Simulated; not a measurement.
Reactions of C3H4O2, SMILES `C1=COCO1`.

Computed with an electronic-structure code on PBE0-D4/def2-TZVP structures; ΔE is electronic, products minus reactants. CBS: MP2 limit from def2 TZ/QZ plus the TZ coupled-cluster correction, frozen cores. This one scheme is used for every species, atoms too. DFT in def2-TZVPP. Open shells (•) are unrestricted, without spin–orbit coupling. Spin–orbit coupling would lower the free atoms: a little for C, O. One conformer a species, not always the lowest.

```
                       reaction  revPBE-D4 (kJ/mol)  CCSD(T)/CBS(def2) (kJ/mol)
        `C1=COCO1` → `OC1=CCO1`                  26                          33
        `C1=COCO1` → `O=CC1CO1`                   6                          20
        `C1=COCO1` → `O=C1CCO1`                -118                        -102
`C1=COCO1` → 3 C• + 4 H• + 2 O•                3865                        3829
        `C1=COCO1` → `OC1=COC1`                  76                          84
       `C1=COCO1` → `CC(=O)C=O`                 -93                         -86
       `C1=COCO1` → `O=C/C=C\O`                -118                         -95
```

Largest T1 diagnostic: 0.018, for `O=C/C=C\O`.

Wall times of runs on species here (9 atoms): revPBE-D4/def2-TZVPP single point (7 runs), 1.3 to 3.4 s each; PBE0-D4/def2-TZVP vibrational analysis (7 runs), 71 s to 3.8 min each. They ran on 2 to 4 threads of various Arm Neoverse and Intel Xeon processors (where recorded). Some hosts were shared, so the times are rough. The program was a development build.
